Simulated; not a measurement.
## Pt–CH₃, doublet in def2-SVP: errors against UCCSDT(Q)

Geometry: a PBE0/def2-TZVP stationary point for this spin, not checked as a minimum.

```csv
atom,x (Å),y (Å),z (Å)
Pt,-0.1467,0.0011,0.0009
C,1.8317,-0.0136,-0.0115
H,2.1817,-1.0507,-0.0086
H,2.1988,0.5054,0.8796
H,2.1875,0.4965,-0.9121
```

Basis def2-SVP with its core potentials. Only valence electrons are correlated (noble-gas cores frozen), which leaves 17 electrons in 56 orbitals. R marks a restricted (for open shells ROHF) determinant, U an unrestricted one. No spin–orbit coupling is included; scalar relativity enters through the core potentials alone. The metal's outer-core shells are frozen, which leaves out core–valence correlation.

Full CI isn't at hand for all of this; UCCSDT(Q) serves as the reference, and is uncertain by the last step of the cluster series or more. The frozen core follows each run's orbitals, which can shift R against U totals by a few meV for light atoms and by up to 0.1 eV past Ca.

```
UHF ⟨S²⟩                          : 0.774
T1 diagnostic (RCCSD)             : 0.0256
largest doubles amplitude (RCCSD) : 0.050
T1 diagnostic (UCCSD)             : 0.0265
```

```json
{"level": "UHF", "E − E(UCCSDT(Q)) (kcal/mol)": "260.75", "wall time": "–"}
{"level": "UMP2", "E − E(UCCSDT(Q)) (kcal/mol)": "12.97", "wall time": "–"}
{"level": "UCCSD", "E − E(UCCSDT(Q)) (kcal/mol)": "8.00", "wall time": "–"}
{"level": "UCCSD(T)", "E − E(UCCSDT(Q)) (kcal/mol)": "0.62", "wall time": "77 s"}
{"level": "UCCSDT", "E − E(UCCSDT(Q)) (kcal/mol)": "0.44", "wall time": "–"}
```

Run but not shown, since their state, orbitals or frozen core can't be matched to the reference's or they repeat it: RHF, RMP2, CISD, RCCSD, RCCSD(T), RCCSDT, RCCSDT(Q).

Times hold each run's SCF and search for its determinant on a shared host, so for small cases they say little of a method's own cost; they ran on 1 thread of AMD EPYC 7R13.

Atomization energy (electronic, same basis, no zero-point term; atoms at the same level, unrestricted beside the R rows where the molecule is a closed shell, but restricted open-shell past Ca, as are all atoms' steps beyond CCSDT(Q)) at UCCSDT(Q): 1501.8 kJ/mol. Errors of other levels:

| level | error (kJ/mol) |
| --- | --- |
| UHF | -376.6 |
| UMP2 | -1.0 |
| UCCSD | -19.8 |
| UCCSD(T) | -1.2 |
| UCCSDT | -1.4 |

This basis is far from its limit, so the value isn't to be set against a measured one.
